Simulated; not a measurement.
Molecule: triplet silylene, SiH₂, charge 0, multiplicity 3. SMILES: [SiH2]
Geometry from a B3LYP-D3(BJ)/def2-TZVP optimisation:
```
Si
H 1 1.4847
H 1 1.4847 2 118.45
```
Charge 0, spin multiplicity 3.

Property: vertical ionisation energy (to the doublet state of charge +1; each state is the SCF solution reached for its spin), in eV. Frozen core in correlated methods unless marked; unrestricted references for open shells; no spin-orbit coupling. No relativistic terms. CBS(X,Y): correlation extrapolated as X^-3; Hartree-Fock from the larger set.

CCSD(T)/CBS(aug-cc-pV(T+d)Z,aug-cc-pV(Q+d)Z) gives 8.21 eV.

### Question
Another calculation gave 8.24 eV. Which level was it?
A. B2PLYP/def2-TZVPD
B. r2SCAN/def2-TZVPD
C. PBE/def2-TZVPD

### Answer
C, PBE/def2-TZVPD. The others give 8.04 (B2PLYP), 8.38 (r2SCAN) eV.
